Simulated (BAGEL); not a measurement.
# SiN2H6 (SMILES NN[SiH3]) at HF/STO-3G (density fitting with qzvpp-jkfit)

What is the vertical singlet–triplet gap of SiN2H6 at HF/STO-3G (density fitting with qzvpp-jkfit)? 

Program for the calculation: BAGEL 1.2.2.

1 further run of the same task is left out (set aside as unsound or not needed).

### Step 1. The structure to begin with

The species is SiN2H6 (9 atoms), meant as a singlet with charge 0. As SMILES, `NN[SiH3]`. Geometry: relaxed at PBE0-D4/def2-TZVP. This is one conformer, not always the lowest.

Bond lengths: N1–N2 1.407 Å, N2–Si3 1.714 Å, N1–H4 1.014 Å, N1–H5 1.013 Å, N2–H6 1.005 Å, Si3–H7 1.494 Å, Si3–H8 1.491 Å, Si3–H9 1.486 Å. Some angles: N1–N2–Si3 123.5°, N1–N2–H6 112.1°, Si3–N2–H6 123.5°, N2–N1–H4 110.8°, N2–N1–H5 110.1°, N2–Si3–H7 112.3°, N2–Si3–H8 110.9°, N2–Si3–H9 107.1°, H4–N1–H5 108.5°, H7–Si3–H8 106.4°.

### Step 2. A single-point energy at HF/STO-3G (density fitting with qzvpp-jkfit)

input.json

```json
{ "bagel" : [

{
  "title" : "molecule",
  "basis" : "sto-3g",
  "df_basis" : "qzvpp-jkfit",
  "angstrom" : true,
  "geometry" : [
    { "atom" : "N", "xyz" : [   -0.558800,    0.925000,   -1.203100 ] },
    { "atom" : "N", "xyz" : [   -0.285500,    0.708200,    0.159700 ] },
    { "atom" : "Si", "xyz" : [    0.408400,   -0.736600,    0.767500 ] },
    { "atom" : "H", "xyz" : [    0.267900,    0.761300,   -1.767500 ] },
    { "atom" : "H", "xyz" : [   -1.290500,    0.297600,   -1.515600 ] },
    { "atom" : "H", "xyz" : [   -0.377500,    1.549300,    0.701800 ] },
    { "atom" : "H", "xyz" : [    1.729200,   -1.040000,    0.139600 ] },
    { "atom" : "H", "xyz" : [   -0.469800,   -1.907300,    0.484500 ] },
    { "atom" : "H", "xyz" : [    0.576500,   -0.557300,    2.233000 ] }
  ]
},
{
  "title" : "hf"
},
{
  "title" : "print",
  "file" : "orbitals.molden",
  "orbitals" : true
}

]}
```

Command:

```bash
$ BAGEL_NUM_THREADS=1 BAGEL input.json > input.out
```

The program printed:

```text
* using 1 threads per process

  ===============================================================
  ===============================================================

  *** Geometry ***

  { "atom" : "N", "xyz" : [     -1.055979,      1.747997,     -2.273530 ] },
  { "atom" : "N", "xyz" : [     -0.539517,      1.338304,      0.301789 ] },
  { "atom" : "Si", "xyz" : [      0.771764,     -1.391972,      1.450365 ] },
  { "atom" : "H", "xyz" : [      0.506258,      1.438648,     -3.340091 ] },
  { "atom" : "H", "xyz" : [     -2.438692,      0.562382,     -2.864069 ] },
  { "atom" : "H", "xyz" : [     -0.713372,      2.927753,      1.326210 ] },
  { "atom" : "H", "xyz" : [      3.267714,     -1.965315,      0.263806 ] },
  { "atom" : "H", "xyz" : [     -0.887793,     -3.604275,      0.915572 ] },
  { "atom" : "H", "xyz" : [      1.089427,     -1.053144,      4.219758 ] },

  Number of auxiliary basis functions:      390

  Since a DF basis is specified, we compute 2- and 3-index integrals:
    o Being stored without compression. Storage requirement is 0.002 GB

  Number of basis functions:       25
  Number of electrons      :       34

    * METHOD: MOLECULE                             0.09

  *** RHF ***

  === Nuclear Repulsion ===
   117.1776554890

      * DIIS with orbital gradients will be used.

  === RHF iteration (sto-3g) ===
      0       -396.50876930          0.00942377           0.01
      1       -396.53074198          0.00185936           0.01
      2       -396.53207438          0.00059290           0.01
      3       -396.53224427          0.00011196           0.01
      4       -396.53225103          0.00003205           0.01
      5       -396.53225170          0.00000428           0.01
      6       -396.53225171          0.00000104           0.01
      7       -396.53225171          0.00000023           0.01
      8       -396.53225171          0.00000005           0.01
      9       -396.53225171          0.00000001           0.01
     10       -396.53225171          0.00000000           0.01
    * SCF iteration converged.

    * Permanent dipole moment:
           (   -0.243968,     0.438354,    -0.086918) a.u.

    * METHOD: HF                                   0.14

    * METHOD: PRINT                                0.00

  ===============================================================
```

Run time: 0.38 s. Hardware: 1 thread of Arm Neoverse V2, shared host.

### Step 3. The triplet, same level

job.json

```json
{ "bagel": [

{
  "title": "molecule",
  "basis": "sto-3g",
  "df_basis": "qzvpp-jkfit",
  "angstrom": "true",
  "geometry": [
    { "atom": "N", "xyz": [   -0.558800,    0.925000,   -1.203100 ] },
    { "atom": "N", "xyz": [   -0.285500,    0.708200,    0.159700 ] },
    { "atom": "Si", "xyz": [    0.408400,   -0.736600,    0.767500 ] },
    { "atom": "H", "xyz": [    0.267900,    0.761300,   -1.767500 ] },
    { "atom": "H", "xyz": [   -1.290500,    0.297600,   -1.515600 ] },
    { "atom": "H", "xyz": [   -0.377500,    1.549300,    0.701800 ] },
    { "atom": "H", "xyz": [    1.729200,   -1.040000,    0.139600 ] },
    { "atom": "H", "xyz": [   -0.469800,   -1.907300,    0.484500 ] },
    { "atom": "H", "xyz": [    0.576500,   -0.557300,    2.233000 ] }
  ]
},
{
  "title": "uhf",
  "nopen": 2
},
{
  "title": "print",
  "file": "orbitals.molden",
  "orbitals": "true"
}

]}
```

Command:

```bash
$ BAGEL_NUM_THREADS=1 BAGEL job.json > job.out
```

The program printed:

```text
* using 1 threads per process

  ===============================================================
  ===============================================================

  *** Geometry ***

  { "atom" : "N", "xyz" : [     -1.055979,      1.747997,     -2.273530 ] },
  { "atom" : "N", "xyz" : [     -0.539517,      1.338304,      0.301789 ] },
  { "atom" : "Si", "xyz" : [      0.771764,     -1.391972,      1.450365 ] },
  { "atom" : "H", "xyz" : [      0.506258,      1.438648,     -3.340091 ] },
  { "atom" : "H", "xyz" : [     -2.438692,      0.562382,     -2.864069 ] },
  { "atom" : "H", "xyz" : [     -0.713372,      2.927753,      1.326210 ] },
  { "atom" : "H", "xyz" : [      3.267714,     -1.965315,      0.263806 ] },
  { "atom" : "H", "xyz" : [     -0.887793,     -3.604275,      0.915572 ] },
  { "atom" : "H", "xyz" : [      1.089427,     -1.053144,      4.219758 ] },

  Number of auxiliary basis functions:      390

  Since a DF basis is specified, we compute 2- and 3-index integrals:
    o Being stored without compression. Storage requirement is 0.002 GB

  Number of basis functions:       25
  Number of electrons      :       34

    * METHOD: MOLECULE                             0.09

  *** Open-shell HF ***

  === Nuclear Repulsion ===
   117.1776554890

      * DIIS with orbital gradients will be used.

  === UHF iteration (sto-3g) ===
      0       -396.13658457          0.01852887           0.02
      1       -396.18595631          0.00684970           0.02
      2       -396.19622782          0.00275160           0.02
      3       -396.19972248          0.00119477           0.02
      4       -396.20087325          0.00045096           0.02
      5       -396.20142415          0.00024237           0.02
      6       -396.20162585          0.00017202           0.02
      7       -396.20167054          0.00012997           0.02
      8       -396.20173062          0.00007068           0.02
      9       -396.20175184          0.00003402           0.02
     10       -396.20175741          0.00001421           0.02
     11       -396.20175861          0.00000844           0.02
     12       -396.20175876          0.00000253           0.02
     13       -396.20175877          0.00000109           0.02
     14       -396.20175877          0.00000063           0.02
     15       -396.20175877          0.00000033           0.02
     16       -396.20175877          0.00000010           0.02
     17       -396.20175877          0.00000003           0.02
     18       -396.20175877          0.00000002           0.02
     19       -396.20175877          0.00000001           0.02
    * SCF iteration converged.

    * S^2 (UHF) is 2.0031

    * Permanent dipole moment:
           (    0.259190,    -0.431577,     0.400483) a.u.

    * METHOD: UHF                                  0.37

    * METHOD: PRINT                                0.00

  ===============================================================
```

Wall time 0.62 s (1 thread of Arm Neoverse V2, shared host).

### Step 4. What came out

Level: HF/STO-3G (density fitting with qzvpp-jkfit).

| quantity | value |
| --- | --- |
| singlet: total energy | -396.53225 Eh |
| singlet: dipole moment | 1.29 D |
| singlet: HOMO energy | -7.83 eV |
| singlet: LUMO energy | 13.38 eV |
| singlet: HOMO–LUMO gap | 21.21 eV |
| triplet: total energy | -396.20176 Eh |
| triplet: dipole moment | 1.64 D |
| triplet: ⟨S²⟩ | 2.003 |
| vertical energy of the triplet above the singlet | 8.993 eV |

At this shape the triplet lies 8.99 eV (868 kJ/mol) above the singlet. In a minimal basis such a difference can be off by several eV, whatever the method.
